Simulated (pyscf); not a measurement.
O=RuH(=O)–OH (SMILES [O]=[RuH](=[O])[OH]) [singlet] -> O=Ru(=O)=O (SMILES [O]=[Ru](=[O])=[O]) [singlet] + H₂ (SMILES [H][H]), an elimination (singlet surface; H–Ru, H–O broken, H–H formed). PySCF, gas phase, ωB97X-D3(BJ)/def2-SVP geometries. Energies in kJ/mol from the reactant's lowest minimum found.

Small-basis levels: PySCF, no dispersion term, spherical d functions. AM1 to PM7: differences of heats of formation from MOPAC, which are fitted to 298 K values and so differ in kind from electronic energies by zero-point and thermal terms. Cost: rough CPU time at the saddle relative to B3LYP/6-31G*+LANL2DZ, from one job on a shared machine.

| level | barrier | reaction energy | cost |
|---|---|---|---|
| MP2/6-31G*+LANL2DZ | 278.1 | +47.2 | 0.1 |
| PBE/6-31G*+LANL2DZ | (withheld) | +144.7 | 1 |
| B3LYP/LANL2DZ | 308.0 | +172.5 | 0.8 |
| B3LYP/6-31G*+LANL2DZ | 309.2 | +155.1 | 1 |
| B3LYP/6-311+G**+LANL2DZ | 324.4 | +187.4 | 1 |
| PBE/def2-SVP | 283.2 | +152.1 | 1 |
| B3LYP/def2-SVP | 321.6 | +164.8 | 0.9 |
| PM6 | -261.1 | -569.1 | – |
| PM7 | 151.7 | -42.9 | – |
| ωB97M-D3(BJ)/def2-TZVP | (withheld) | +180.7 | – |

### Question
What belongs in the gaps?

### Answer

- PBE/6-31G*+LANL2DZ, barrier: 274.6
- ωB97M-D3(BJ)/def2-TZVP, barrier: 353.4

Against the last row the barrier runs from -614.5 (PM6) to -29.0 kJ/mol (B3LYP/6-311+G**+LANL2DZ). At PM6 this geometry lies under one side, so the entry may be no barrier of that level: it is a single point on another level's saddle. ωB97M-D3(BJ)/def2-TZVP has limits of its own. One saddle was located; it need not be the lowest between these sides. A restricted solution here is unstable towards spin polarisation, so biradical character is likely and single-reference numbers are less safe. In the def2 sets elements past Kr carry core potentials, without spin-orbit coupling.
